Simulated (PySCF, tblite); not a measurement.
# C3H7F: bond homolysis, part 2 of 3

tblite 0.8.0 and PySCF 2.14.0. Atoms count from 0. The steps go on from the part before.

## 12. Optimising the geometry with GFN2-xTB

This step treats C3H7 radical, labelled `[CH2]CC` (the label fixes atoms and charge, not where charge and spin sit).

What the job is given:

```
{"job": {"kind": "relax", "xc": "GFN2-xTB", "basis": "xTB"}, "charge": 0, "multiplicity": 2}
C     -1.253600    -0.204000    -0.080800
C     -0.006500     0.628100     0.038400
C      1.271700    -0.236600     0.078000
H     -1.397800    -0.874100     0.753300
H     -2.163400     0.442600    -0.107000
H     -1.252500    -0.803500    -1.003000
H      0.081900     1.349400    -0.778200
H      0.000900     1.222700     0.996300
H      1.247500    -0.945700     0.920700
H      2.149000     0.394700     0.172800
```

Log:

```text
step      E/eV     max force
  0    -269.03725    2.490
  1    -269.17119    1.533
  2    -269.23569    0.724
  3    -269.27185    0.553
  4    -269.30004    0.615
  5    -269.31627    0.621
  6    -269.33292    0.484
  7    -269.34643    0.313
  8    -269.35627    0.246
  9    -269.36244    0.181
 10    -269.36623    0.220
 11    -269.36836    0.121
 12    -269.36966    0.097
 13    -269.37079    0.103
 14    -269.37183    0.129
 15    -269.37267    0.088
 16    -269.37339    0.073
 17    -269.37415    0.081
 18    -269.37489    0.107
 19    -269.37542    0.072
 20    -269.37573    0.051
 21    -269.37598    0.053
 22    -269.37625    0.064
 23    -269.37645    0.053
 24    -269.37659    0.032
 25    -269.37670    0.030
 26    -269.37683    0.044
 27    -269.37694    0.043
 28    -269.37700    0.019
 29    -269.37702    0.013
 30    -269.37704    0.017
 31    -269.37708    0.032
 32    -269.37713    0.036
 33    -269.37719    0.024
 34    -269.37725    0.025
 35    -269.37731    0.030
 36    -269.37740    0.042
 37    -269.37748    0.040
 38    -269.37756    0.026
 39    -269.37764    0.032
 40    -269.37775    0.043
 41    -269.37790    0.063
 42    -269.37802    0.047
 43    -269.37808    0.020
 44    -269.37811    0.016
 45    -269.37814    0.022
 46    -269.37818    0.024
 47    -269.37820    0.011
 48    -269.37821    0.009
```

Along the way: (not every step is listed)

| step | energy from step 0 (eV) | largest force (eV/Å) |
| --- | --- | --- |
| 0 | 0.0000 | 2.4895 |
| 1 | -0.1339 | 1.5329 |
| 2 | -0.1984 | 0.7238 |
| 3 | -0.2346 | 0.5534 |
| 4 | -0.2628 | 0.6150 |
| 5 | -0.2790 | 0.6208 |
| 6 | -0.2957 | 0.4843 |
| 7 | -0.3092 | 0.3135 |
| 8 | -0.3190 | 0.2458 |
| 11 | -0.3311 | 0.1212 |
| 14 | -0.3346 | 0.1295 |
| 17 | -0.3369 | 0.0812 |
| 20 | -0.3385 | 0.0510 |
| 23 | -0.3392 | 0.0528 |
| 26 | -0.3396 | 0.0440 |
| 29 | -0.3398 | 0.0127 |
| 32 | -0.3399 | 0.0359 |
| 35 | -0.3401 | 0.0303 |
| 38 | -0.3403 | 0.0265 |
| 41 | -0.3407 | 0.0628 |
| 43 | -0.3408 | 0.0198 |
| 44 | -0.3409 | 0.0158 |
| 45 | -0.3409 | 0.0218 |
| 46 | -0.3409 | 0.0236 |
| 47 | -0.3410 | 0.0111 |
| 48 | -0.3410 | 0.0086 |

Distances of close pairs at the start and the end, largest changes first:

| bond | before (Å) | after (Å) | change (Å) |
| --- | --- | --- | --- |
| C1–C2 | 1.544 | 1.472 | -0.071 |
| C2–H8 | 1.102 | 1.072 | -0.030 |
| C0–H4 | 1.116 | 1.088 | -0.029 |
| C1–H7 | 1.127 | 1.104 | -0.024 |
| C0–C1 | 1.504 | 1.527 | +0.023 |
| C2–H9 | 1.085 | 1.072 | -0.013 |
| C0–H5 | 1.100 | 1.088 | -0.012 |
| C0–H3 | 1.080 | 1.088 | +0.008 |

The next job starts from the end point, and lists it.

## 13. Vibrational analysis with GFN2-xTB

What the job is given:

```
{"job": {"kind": "ir", "xc": "GFN2-xTB", "basis": "xTB"}, "charge": 0, "multiplicity": 2}
C     -1.242198    -0.202345    -0.060204
C      0.000298     0.670543     0.102826
C      1.233346    -0.115497     0.275051
H     -1.377051    -0.838636     0.811359
H     -2.130516     0.414167    -0.177763
H     -1.143726    -0.837798    -0.937280
H      0.102973     1.341018    -0.757666
H     -0.152980     1.326588     0.977167
H      1.196192    -1.098951     0.700061
H      2.190727     0.314722     0.056978
```

Log:

```text
mode    cm-1     km/mol
  1      65.7      0.56
  2     223.9      0.12
  3     372.0      6.41
  4     440.0     42.45
  5     773.2      7.28
  6     901.0      0.99
  7     957.7      6.34
  8    1044.5      1.04
  9    1131.9      1.56
 10    1169.8      0.74
 11    1216.8      0.72
 12    1324.8      0.86
 13    1400.5      0.60
 14    1411.7      1.34
 15    1455.3      4.16
 16    1501.2      2.28
 17    1505.3      2.61
 18    2797.9     38.21
 19    2927.8     38.37
 20    3033.0     43.76
 21    3035.8     42.02
 22    3040.6     23.67
 23    3137.8     25.10
 24    3179.7     43.27
ZPE 227.576  H(298)-E 243.395  G(298)-E 157.208 kJ/mol  S 289.07 J/(mol K)
```

Which atoms move in the most intense modes:

| cm⁻¹ | km/mol | atoms |
| --- | --- | --- |
| 440 | 42.5 | H9 33 %, H8 31 %, C2 26 % |
| 2798 | 38.2 | H7 91 % |
| 2928 | 38.4 | H6 91 % |
| 3033 | 43.8 | H4 82 % |
| 3036 | 42.0 | H5 47 %, H3 44 % |
| 3041 | 23.7 | H3 44 %, H5 41 %, H4 12 % |
| 3138 | 25.1 | H9 50 %, H8 46 % |
| 3180 | 43.3 | H8 46 %, H9 43 %, C2 10 % |

## 14. Geometry optimisation at PBE0-D3(BJ)/def2-SVP

This step treats C₃H₇ radical, labelled `[CH2]CC` (the label fixes atoms and charge, not where charge and spin sit).

The job, as its differences from that of step 13:

```diff
@@ -1,2 +1,2 @@
-{"job": {"kind": "ir", "xc": "GFN2-xTB", "basis": "xTB"}, "charge": 0, "multiplicity": 2}
+{"job": {"xc": "PBE0", "basis": "def2-SVP", "d3": "d3bj", "grid": 1, "kind": "geom"}, "charge": 0, "multiplicity": 2}
 C     -1.242198    -0.202345    -0.060204
```

Log:

```text
step   0  E = -118.23663823  max force = 0.014421
step   1  E = -118.23799682  max force = 0.002637
step   2  E = -118.23801901  max force = 0.000199
step   3  E = -118.23802167  max force = 0.000200
optimisation converged
```

Run time: 16 s. Hardware: 1 thread of Arm Neoverse N1, shared host.

The steps of the relaxation:

| step | energy from step 0 (eV) | largest force component (eV/Å) |
| --- | --- | --- |
| 0 | 0.0000 | 0.7416 |
| 1 | -0.0370 | 0.1356 |
| 2 | -0.0376 | 0.0102 |
| 3 | -0.0376 | 0.0103 |

Distances of close pairs at the start and the end, largest changes first:

| bond | before (Å) | after (Å) | change (Å) |
| --- | --- | --- | --- |
| C2–H8 | 1.072 | 1.094 | +0.022 |
| C2–H9 | 1.072 | 1.093 | +0.021 |
| C0–H3 | 1.088 | 1.102 | +0.014 |
| C0–H5 | 1.088 | 1.101 | +0.013 |
| C0–H4 | 1.088 | 1.100 | +0.013 |
| C1–C2 | 1.472 | 1.485 | +0.013 |
| C1–H6 | 1.096 | 1.105 | +0.010 |
| C1–H7 | 1.104 | 1.112 | +0.008 |

The final coordinates are the input of the step that follows.

| at the end point | value |
| --- | --- |
| point group (found at 0.08 Å tolerance) | C1 |
| rotational constants (GHz, main isotopes) | 32.984, 8.975, 7.787 |
| dipole moment (D) | 0.29 |
| ⟨S²⟩ | 0.755 |

## 15. Harmonic vibrations (C3H7 radical): PBE0-D3(BJ)/def2-SVP

What the job is given:

```
{"job": {"xc": "PBE0", "basis": "def2-SVP", "d3": "d3bj", "grid": 2, "kind": "hessian"}, "charge": 0, "multiplicity": 2}
C     -1.254441    -0.186221    -0.062835
C      0.003113     0.659366     0.092099
C      1.246417    -0.133881     0.265132
H     -1.402110    -0.839448     0.812011
H     -2.152959     0.440579    -0.165883
H     -1.189911    -0.833519    -0.951168
H      0.111527     1.337796    -0.773758
H     -0.127954     1.342327     0.959585
H      1.214135    -1.131127     0.713490
H      2.227892     0.316867     0.098653
```

Log:

```text
coarse grid: 7600 points
cycle   1  E = -118.1958633435  dE = -2.973e-02  |g| = 1.910e-01  |ddm| = 2.041e+00
cycle   2  E = -118.1973600885  dE = -1.497e-03  |g| = 2.011e-01  |ddm| = 4.079e-01
cycle   3  E = -118.2194921699  dE = -2.213e-02  |g| = 1.464e-02  |ddm| = 1.996e-01
cycle   4  E = -118.2196519784  dE = -1.598e-04  |g| = 8.298e-03  |ddm| = 2.803e-02
cycle   5  E = -118.2196925244  dE = -4.055e-05  |g| = 2.695e-03  |ddm| = 9.359e-03
cycle   6  E = -118.2196982504  dE = -5.726e-06  |g| = 7.753e-04  |ddm| = 4.098e-03
final grid: 71232 points
cycle   7  E = -118.2380007590  dE = -1.471e-05  |g| = 3.891e-03  |ddm| = 1.126e-02
cycle   8  E = -118.2379990419  dE =  1.717e-06  |g| = 4.333e-03  |ddm| = 7.720e-03
cycle   9  E = -118.2380091834  dE = -1.014e-05  |g| = 1.741e-04  |ddm| = 4.080e-03
cycle  10  E = -118.2380092008  dE = -1.745e-08  |g| = 9.220e-05  |ddm| = 2.370e-04
cycle  11  E = -118.2380092076  dE = -6.796e-09  |g| = 2.466e-05  |ddm| = 1.364e-04
cycle  12  E = -118.2380092083  dE = -6.969e-10  |g| = 6.378e-06  |ddm| = 5.398e-05
cycle  13  E = -118.2380092083  dE = -4.113e-11  |g| = 1.176e-06  |ddm| = 1.486e-05
converged SCF energy = -118.2380092083

mode    cm-1
  1     121.1
  2     257.2
  3     370.3
  4     473.1
  5     750.8
  6     893.0
  7     927.3
  8    1039.5
  9    1114.0
 10    1167.8
 11    1255.3
 12    1350.0
 13    1398.3
 14    1437.0
 15    1443.2
 16    1468.1
 17    1477.9
 18    2970.0
 19    3054.1
 20    3059.1
 21    3145.7
 22    3153.9
 23    3160.9
 24    3277.0
ZPE 231.864  H(298)-E 247.245  G(298)-E 161.976 kJ/mol  S 285.99 J/(mol K)
```

Wall time 3.5 min (1 thread of Arm Neoverse N1, shared host); peak memory 1.4 GiB.

Zero-point energy 231.86 kJ/mol (xTB gave 227.58).

## 16. Single point (C3H7 radical): M06-2X/def2-TZVP

Geometry: PBE0-D3(BJ)/def2-SVP.

The job, as its differences from that of step 15:

```diff
@@ -1,2 +1,2 @@
-{"job": {"xc": "PBE0", "basis": "def2-SVP", "d3": "d3bj", "grid": 2, "kind": "hessian"}, "charge": 0, "multiplicity": 2}
+{"job": {"kind": "sp", "xc": "M06-2X", "basis": "def2-TZVP", "grid": 3}, "charge": 0, "multiplicity": 2}
 C     -1.254441    -0.186221    -0.062835
```

Log:

```text
coarse grid: 32848 points
cycle   1  E = -118.4221051751  dE =  1.100e-01  |g| = 1.622e-01  |ddm| = 1.420e+00
cycle   2  E = -118.4330374937  dE = -1.093e-02  |g| = 1.113e-01  |ddm| = 2.212e-01
cycle   3  E = -118.4394691362  dE = -6.432e-03  |g| = 2.605e-02  |ddm| = 9.082e-02
cycle   4  E = -118.4399999214  dE = -5.308e-04  |g| = 6.027e-03  |ddm| = 3.120e-02
cycle   5  E = -118.4400375776  dE = -3.766e-05  |g| = 3.601e-03  |ddm| = 8.167e-03
cycle   6  E = -118.4400482279  dE = -1.065e-05  |g| = 7.456e-04  |ddm| = 4.904e-03
cycle   7  E = -118.4400488512  dE = -6.233e-07  |g| = 1.932e-04  |ddm| = 1.447e-03
final grid: 111016 points
cycle   8  E = -118.4407613391  dE = -6.191e-06  |g| = 9.027e-04  |ddm| = 6.612e-03
cycle   9  E = -118.4407615363  dE = -1.971e-07  |g| = 7.574e-04  |ddm| = 1.304e-03
cycle  10  E = -118.4407618110  dE = -2.747e-07  |g| = 8.911e-05  |ddm| = 4.772e-04
cycle  11  E = -118.4407618196  dE = -8.692e-09  |g| = 2.653e-05  |ddm| = 1.975e-04
converged SCF energy = -118.4407618196
```

It took 24 s on 1 thread of Arm Neoverse N1, shared host; peak memory 0.72 GiB.

## 17. Optimising the geometry with GFN2-xTB

This step treats C₃H₆F radical, labelled `CC[CH]F` (the label fixes atoms and charge, not where charge and spin sit).

What the job is given:

```
{"job": {"kind": "relax", "xc": "GFN2-xTB", "basis": "xTB"}, "charge": 0, "multiplicity": 2}
C     -1.253600    -0.204000    -0.080800
C     -0.006500     0.628100     0.038400
C      1.271700    -0.236600     0.078000
F      1.350000    -0.943700    -1.108400
H     -1.398600    -0.892500     0.785300
H     -2.171200     0.444800    -0.127100
H     -1.241100    -0.795900    -1.005200
H      0.092900     1.352600    -0.762200
H     -0.001500     1.206900     0.990100
H      2.149000     0.394700     0.172800
```

Log:

```text
step      E/eV     max force
  0    -384.19605    2.741
  1    -384.36752    1.459
  2    -384.41901    0.669
  3    -384.44734    0.495
  4    -384.46375    0.471
  5    -384.47525    0.555
  6    -384.48905    0.500
  7    -384.49931    0.307
  8    -384.50542    0.220
  9    -384.50933    0.151
 10    -384.51169    0.165
 11    -384.51303    0.099
 12    -384.51399    0.083
 13    -384.51501    0.102
 14    -384.51613    0.124
 15    -384.51704    0.083
 16    -384.51770    0.076
 17    -384.51830    0.072
 18    -384.51891    0.101
 19    -384.51938    0.075
 20    -384.51968    0.049
 21    -384.51994    0.049
 22    -384.52028    0.083
 23    -384.52064    0.089
 24    -384.52091    0.052
 25    -384.52110    0.036
 26    -384.52127    0.039
 27    -384.52147    0.060
 28    -384.52162    0.047
 29    -384.52173    0.031
 30    -384.52184    0.032
 31    -384.52199    0.052
 32    -384.52220    0.063
 33    -384.52243    0.045
 34    -384.52267    0.050
 35    -384.52296    0.056
 36    -384.52336    0.080
 37    -384.52380    0.082
 38    -384.52415    0.043
 39    -384.52442    0.042
 40    -384.52468    0.054
 41    -384.52497    0.068
 42    -384.52519    0.059
 43    -384.52533    0.028
 44    -384.52540    0.026
 45    -384.52547    0.031
 46    -384.52555    0.033
 47    -384.52563    0.020
 48    -384.52567    0.016
 49    -384.52570    0.018
 50    -384.52574    0.027
 51    -384.52578    0.023
 52    -384.52583    0.020
 53    -384.52588    0.021
 54    -384.52597    0.038
 55    -384.52613    0.067
 56    -384.52644    0.087
 57    -384.52684    0.079
 58    -384.52714    0.070
 59    -384.52737    0.112
 60    -384.52778    0.047
 61    -384.52803    0.038
 62    -384.52852    0.059
 63    -384.52866    0.066
 64    -384.52885    0.038
 65    -384.52900    0.071
 66    -384.52920    0.057
 67    -384.52939    0.093
 68    -384.52971    0.102
 69    -384.53009    0.073
 70    -384.52724    0.535
 71    -384.53090    0.069
 72    -384.53162    0.066
 73    -384.51826    0.745
 74    -384.53186    0.107
 75    -384.53295    0.167
 76    -384.51704    1.230
 77    -384.53517    0.074
 78    -384.53674    0.103
 79    -384.52244    1.258
 80    -384.53920    0.089
 81    -384.54129    0.116
 82    -384.51305    1.389
 83    -384.54314    0.145
 84    -384.54457    0.174
 85    -384.52838    1.047
 86    -384.54625    0.195
 87    -384.54720    0.216
 88    -384.54807    0.384
 89    -384.54894    0.254
 90    -384.54955    0.214
 91    -384.55237    0.063
 92    -384.55300    0.044
 93    -384.55337    0.084
 94    -384.55372    0.105
 95    -384.55415    0.098
 96    -384.55449    0.069
 97    -384.55482    0.071
 98    -384.55508    0.052
 99    -384.55528    0.036
100    -384.55543    0.036
101    -384.55553    0.047
102    -384.55564    0.056
103    -384.55575    0.043
104    -384.55586    0.043
105    -384.55589    0.011
106    -384.55590    0.005
```

Relaxation path: (not every step is listed)

| step | energy from step 0 (eV) | largest force (eV/Å) |
| --- | --- | --- |
| 0 | 0.0000 | 2.7407 |
| 1 | -0.1715 | 1.4586 |
| 2 | -0.2230 | 0.6693 |
| 3 | -0.2513 | 0.4949 |
| 4 | -0.2677 | 0.4714 |
| 5 | -0.2792 | 0.5554 |
| 6 | -0.2930 | 0.5003 |
| 7 | -0.3033 | 0.3074 |
| 8 | -0.3094 | 0.2204 |
| 17 | -0.3222 | 0.0717 |
| 26 | -0.3252 | 0.0390 |
| 35 | -0.3269 | 0.0558 |
| 44 | -0.3293 | 0.0263 |
| 53 | -0.3298 | 0.0209 |
| 62 | -0.3325 | 0.0587 |
| 71 | -0.3348 | 0.0686 |
| 80 | -0.3431 | 0.0893 |
| 89 | -0.3529 | 0.2542 |
| 98 | -0.3590 | 0.0517 |
| 101 | -0.3595 | 0.0466 |
| 102 | -0.3596 | 0.0563 |
| 103 | -0.3597 | 0.0426 |
| 104 | -0.3598 | 0.0430 |
| 105 | -0.3598 | 0.0112 |
| 106 | -0.3598 | 0.0052 |

Close pairs (by a distance rule), those that changed most:

| bond | before (Å) | after (Å) | change (Å) |
| --- | --- | --- | --- |
| C1–C2 | 1.544 | 1.472 | -0.072 |
| C0–C1 | 1.504 | 1.543 | +0.039 |
| C0–H5 | 1.125 | 1.087 | -0.038 |
| C2–F3 | 1.383 | 1.349 | -0.034 |
| C0–H4 | 1.116 | 1.087 | -0.029 |
| C1–H8 | 1.114 | 1.092 | -0.022 |
| C0–H6 | 1.098 | 1.087 | -0.011 |
| C2–H9 | 1.085 | 1.076 | -0.009 |

The end geometry stands in the next job.

## 18. Infrared spectrum with GFN2-xTB

What the job is given:

```
{"job": {"kind": "ir", "xc": "GFN2-xTB", "basis": "xTB"}, "charge": 0, "multiplicity": 2}
C     -1.216735    -0.217599     0.016997
C     -0.008816     0.735203    -0.104544
C      1.275087     0.016100    -0.145868
F      1.694842    -0.446016    -1.341642
H     -1.143355    -0.805757     0.928262
H     -2.138836     0.357307     0.042938
H     -1.247300    -0.893740    -0.833404
H     -0.116039     1.323086    -1.018396
H     -0.007999     1.409845     0.754315
H      1.700254    -0.524057     0.682163
```

Log:

```text
mode    cm-1     km/mol
  1      62.0      1.83
  2     207.9      0.55
  3     281.4      8.20
  4     427.4      6.62
  5     493.4     15.48
  6     812.4      6.16
  7     929.9      8.24
  8    1009.3     12.68
  9    1039.5     27.43
 10    1126.0     19.22
 11    1165.9     37.69
 12    1227.7     12.73
 13    1277.8     23.88
 14    1323.1     54.58
 15    1393.1      1.18
 16    1452.2      3.14
 17    1490.6      4.06
 18    1496.4      4.33
 19    2971.0     21.83
 20    2984.5     15.39
 21    3036.9     30.16
 22    3043.5     33.63
 23    3047.4     22.57
 24    3108.5     35.11
ZPE 211.786  H(298)-E 228.549  G(298)-E 137.071 kJ/mol  S 306.82 J/(mol K)
```

The strongest bands and the atoms that carry them (share of the mass-weighted mode):

| cm⁻¹ | km/mol | atoms |
| --- | --- | --- |
| 1040 | 27.4 | C1 21 %, H5 20 %, H6 19 %, C0 18 % |
| 1166 | 37.7 | H9 48 %, C2 16 %, F3 13 %, C1 11 % |
| 1278 | 23.9 | H8 57 %, C2 16 % |
| 1323 | 54.6 | H7 29 %, C2 25 %, C1 18 %, H9 16 % |
| 3037 | 30.2 | H5 93 % |
| 3044 | 33.6 | H4 90 % |
| 3047 | 22.6 | H6 91 % |
| 3108 | 35.1 | H9 92 % |

## 19. Relaxing the molecule at PBE0-D3(BJ)/def2-SVP

This step treats C₃H₆F radical, labelled `CC[CH]F` (the label fixes atoms and charge, not where charge and spin sit).

The job, as its differences from that of step 18:

```diff
@@ -1,2 +1,2 @@
-{"job": {"kind": "ir", "xc": "GFN2-xTB", "basis": "xTB"}, "charge": 0, "multiplicity": 2}
+{"job": {"xc": "PBE0", "basis": "def2-SVP", "d3": "d3bj", "grid": 1, "kind": "geom"}, "charge": 0, "multiplicity": 2}
 C     -1.216735    -0.217599     0.016997
```

Log:

```text
step   0  E = -217.30730733  max force = 0.016809
step   1  E = -217.30807162  max force = 0.012008
step   2  E = -217.30819485  max force = 0.009411
step   3  E = -217.30931498  max force = 0.001681
step   4  E = -217.30937180  max force = 0.001114
step   5  E = -217.30943497  max force = 0.001147
step   6  E = -217.30946898  max force = 0.000985
step   7  E = -217.30948921  max force = 0.000527
step   8  E = -217.30949590  max force = 0.000458
step   9  E = -217.30949911  max force = 0.000322
optimisation converged
```

It took 52 s on 1 thread of Arm Neoverse N1, shared host.

Along the way:

| step | energy from step 0 (eV) | largest force component (eV/Å) |
| --- | --- | --- |
| 0 | 0.0000 | 0.8644 |
| 1 | -0.0208 | 0.6175 |
| 2 | -0.0242 | 0.4839 |
| 3 | -0.0546 | 0.0864 |
| 4 | -0.0562 | 0.0573 |
| 5 | -0.0579 | 0.0590 |
| 6 | -0.0588 | 0.0507 |
| 7 | -0.0594 | 0.0271 |
| 8 | -0.0596 | 0.0236 |
| 9 | -0.0596 | 0.0166 |

Distances of close pairs at the start and the end, largest changes first:

| bond | before (Å) | after (Å) | change (Å) |
| --- | --- | --- | --- |
| C2–H9 | 1.076 | 1.097 | +0.020 |
| C0–H4 | 1.087 | 1.101 | +0.014 |
| C0–H5 | 1.087 | 1.101 | +0.014 |
| C1–H7 | 1.092 | 1.105 | +0.013 |
| C0–H6 | 1.087 | 1.100 | +0.013 |
| C0–C1 | 1.543 | 1.532 | -0.011 |
| C2–F3 | 1.349 | 1.339 | -0.010 |
| C1–H8 | 1.092 | 1.102 | +0.010 |

The final coordinates are the input of the step that follows.

| at the end point | value |
| --- | --- |
| point group (found at 0.08 Å tolerance) | C1 |
| rotational constants (GHz, main isotopes) | 16.491, 5.006, 4.345 |
| dipole moment (D) | 1.47 |
| ⟨S²⟩ | 0.754 |

## 20. Harmonic vibrations (C3H6F radical, CC[CH]F): PBE0-D3(BJ)/def2-SVP

What the job is given:

```
{"job": {"xc": "PBE0", "basis": "def2-SVP", "d3": "d3bj", "grid": 2, "kind": "hessian"}, "charge": 0, "multiplicity": 2}
C     -1.208287    -0.193533     0.010771
C      0.004903     0.734967    -0.103514
C      1.298768     0.021053    -0.195751
F      1.462510    -0.743813    -1.282627
H     -1.157302    -0.807465     0.923373
H     -2.146178     0.381633     0.039363
H     -1.252776    -0.875358    -0.851439
H     -0.110729     1.373679    -0.998000
H      0.052014     1.414419     0.762745
H      1.846129    -0.354935     0.676827
```

Log:

```text
coarse grid: 8064 points
cycle   1  E = -217.2362794025  dE =  2.046e-01  |g| = 3.195e-01  |ddm| = 2.162e+00
cycle   2  E = -217.2134192916  dE =  2.286e-02  |g| = 4.241e-01  |ddm| = 5.972e-01
cycle   3  E = -217.2776766430  dE = -6.426e-02  |g| = 4.284e-02  |ddm| = 3.393e-01
cycle   4  E = -217.2782891053  dE = -6.125e-04  |g| = 2.040e-02  |ddm| = 5.437e-02
cycle   5  E = -217.2785102838  dE = -2.212e-04  |g| = 4.720e-03  |ddm| = 2.446e-02
cycle   6  E = -217.2785254825  dE = -1.520e-05  |g| = 1.214e-03  |ddm| = 6.690e-03
cycle   7  E = -217.2785267669  dE = -1.284e-06  |g| = 6.042e-04  |ddm| = 2.701e-03
final grid: 77464 points
cycle   8  E = -217.3094781361  dE = -1.793e-05  |g| = 4.569e-03  |ddm| = 1.237e-02
cycle   9  E = -217.3094728536  dE =  5.283e-06  |g| = 5.912e-03  |ddm| = 9.039e-03
cycle  10  E = -217.3094883615  dE = -1.551e-05  |g| = 5.794e-04  |ddm| = 4.943e-03
cycle  11  E = -217.3094884827  dE = -1.212e-07  |g| = 9.692e-05  |ddm| = 5.721e-04
cycle  12  E = -217.3094884868  dE = -4.138e-09  |g| = 3.866e-05  |ddm| = 1.309e-04
cycle  13  E = -217.3094884878  dE = -9.638e-10  |g| = 1.382e-05  |ddm| = 5.656e-05
cycle  14  E = -217.3094884880  dE = -1.666e-10  |g| = 3.528e-06  |ddm| = 2.530e-05
cycle  15  E = -217.3094884880  dE = -1.461e-11  |g| = 1.053e-06  |ddm| = 1.096e-05
converged SCF energy = -217.3094884880

mode    cm-1
  1     109.8
  2     226.1
  3     291.5
  4     483.5
  5     604.3
  6     782.8
  7     909.9
  8    1006.7
  9    1063.1
 10    1138.7
 11    1224.5
 12    1278.2
 13    1326.5
 14    1380.4
 15    1418.1
 16    1439.9
 17    1466.0
 18    1479.9
 19    3048.9
 20    3057.5
 21    3117.5
 22    3153.9
 23    3163.0
 24    3188.5
ZPE 217.476  H(298)-E 233.571  G(298)-E 143.385 kJ/mol  S 302.48 J/(mol K)
```

Run time: 4.6 min. Hardware: 1 thread of Arm Neoverse N1, shared host; peak memory 1.5 GiB.

Zero-point energy 217.48 kJ/mol (xTB gave 211.79).

(Part 2 of 3 ends here.)
